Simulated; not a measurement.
**AlH3SSi: vertical energies of changing the electron count**

Aim: vertical energies of changing the electron count, for AlH3SSi, run from a script. SMILES: [AlH]1[SiH2][S]1.

Computed with an electronic-structure code, driven from Python. Level of theory: Hartree-Fock/cc-pVTZ.

### 1 The structure

Bond lengths: Al1–Si2 2.316 Å, Al1–S3 2.333 Å, Si2–S3 2.154 Å, Al1–H4 1.561 Å, Si2–H5 1.486 Å, Si2–H6 1.469 Å. Angles: Al1–Si2–S3 62.8°, Al1–Si2–H5 115.7°, Al1–Si2–H6 116.4°, S3–Si2–H5 112.6°, S3–Si2–H6 112.7°, H5–Si2–H6 121.9°, Si2–Al1–S3 55.2°, Si2–Al1–H4 134.7°, S3–Al1–H4 145.6°, Al1–S3–Si2 62.0°.

No structure file is read: the coordinates are typed or built in the script.

### 2 Script

File ip.py:

```python
# -*- coding: utf-8 -*-
"""Vertical ionisation energy of AlH3SSi."""

from dataclasses import dataclass

import dft as az


@dataclass
class RunConfig:
    basis: str = "cc-pVTZ"
    xc: str = "hf"


settings = RunConfig()


def energy_of(molecule, charge=0, unpaired=0):
    calc = (
        molecule.calculation()
        .basis(gaussian=settings.basis)
        .functional(settings.xc)
    )
    if charge:
        calc = calc.charge(charge)
    if unpaired:
        calc = calc.spin("collinear", total=unpaired)
    return calc.run().report["free_energy_ev"]

alh3ssi = (
    az.Crystal.molecule()
    .atom("Al", (-1.2118, -0.6658, -0.3347))
    .atom("Si", (0.7725, 0.2666, 0.412))
    .atom("S", (-0.8488, 1.6168, -0.0197))
    .atom("H", (-1.5823, -1.7807, -1.3619))
    .atom("H", (1.8645, 0.3472, -0.5923))
    .atom("H", (1.0481, 0.1518, 1.8505))
)

# total-energy differences at one geometry
parent = energy_of(alh3ssi, 0, 0)
cation = energy_of(alh3ssi, 1, 1)
print(f"E(N)   = {parent:.5f} eV")
print(f"E(N-1) = {cation:.5f} eV  (1 unpaired)")
print(f"vertical ionisation energy {cation - parent:.3f} eV")
```

### 3 The input behind the calls

The package turns the script's settings into the engine's input (first run):

```yaml
crystal:
  periodic: [false, false, false]
  atoms:
    - { symbol: Al, position_ang: [-1.2118, -0.6658, -0.3347] }
    - { symbol: Si, position_ang: [0.7725, 0.2666, 0.412] }
    - { symbol: S, position_ang: [-0.8488, 1.6168, -0.0197] }
    - { symbol: H, position_ang: [-1.5823, -1.7807, -1.3619] }
    - { symbol: H, position_ang: [1.8645, 0.3472, -0.5923] }
    - { symbol: H, position_ang: [1.0481, 0.1518, 1.8505] }
basis:
  gaussian:
    orbitals: cc-pVTZ
hamiltonian:
  xc: hf
```

### 4 Running it

The run is started by

```
> python ip.py
```

The program printed:

```text
E(N)   = -25311.15036 eV
E(N-1) = -25303.95212 eV  (1 unpaired)
vertical ionisation energy 7.198 eV
```

Run time: 12 s. Hardware: 1 thread of Arm Neoverse V1, shared host; peak memory 0.39 GiB.

### 5 Inputs of later runs

The engine's inputs for the other runs:

Run 2, against run 1:

```diff
@@ -14,0 +15,4 @@
+magnetization:
+  spin_polarized: true
+  initial_magnetization: 1.0
+total_charge: 1.0
```

### 6 The engine's runs

One row for each of the 2 runs:

| run | system | unpaired or total moment | energy (eV) | <S²> | SCF cycles | CPU time (s) |
| --- | --- | --- | --- | --- | --- | --- |
| 1 | AlH3SSi | not set | -25311.1504 | 0.00 | 12 | 1.4 |
| 2 | AlH3SSi, charge +1 | 1 | -25303.9521 | 0.78 | 83 | 10 |

Totals carry meaning only in balanced differences at one level of theory.

### 7 Summary of results

| quantity | value |
| --- | --- |
| vertical ionisation energy | 7.198 eV |
| runs compared | 2 |

**Reading.** The ionisation energy is a difference of two total energies at the neutral geometry. At this unrelaxed geometry removing an electron costs 7.20 eV. Notes:
- The geometry is a force-field or estimated start, not a minimum of this method, and the basis set is short of its limit. All parts are taken at fixed geometry, without zero-point energy. At an unrelaxed start these energies can be a whole eV from those at the minimum, and a small affinity can change sign.
